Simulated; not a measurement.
The input, for the program:

```yaml
crystal:
  periodic: [false, false, false]
  atoms:
    - {symbol: Sb, position_ang: [0.000000, 0.000000, 0.000000]}
    - {symbol: H, position_ang: [0.000000, 0.000000, 1.403000]}
basis:
  gaussian: {orbitals: def2-SVP, fitting: {mean_field: def2-universal-jkfit}}
correlation: {active_space: {window: {electrons: 2, orbitals: 2}, states: [{multiplicity: 1, weights: [1, 1]}], root: 5}}
accuracy: high
```

```sh
$ dft run in.yaml --threads 1 --pin off --events-out ev --progress --plain --max-ram 2393MiB
```

Task: How does this run end?

Result: Refused. The input was made wrong on purpose (root beyond the states), so the run isn't a sound calculation of what was asked.
```
Error: the active space averages no state 5, counted from zero
```

Timing: the run behind this (2 atoms in its input) lasted 0.03 s of wall time on one thread of Arm Neoverse V1. The host was shared with other jobs. The program was a development build.
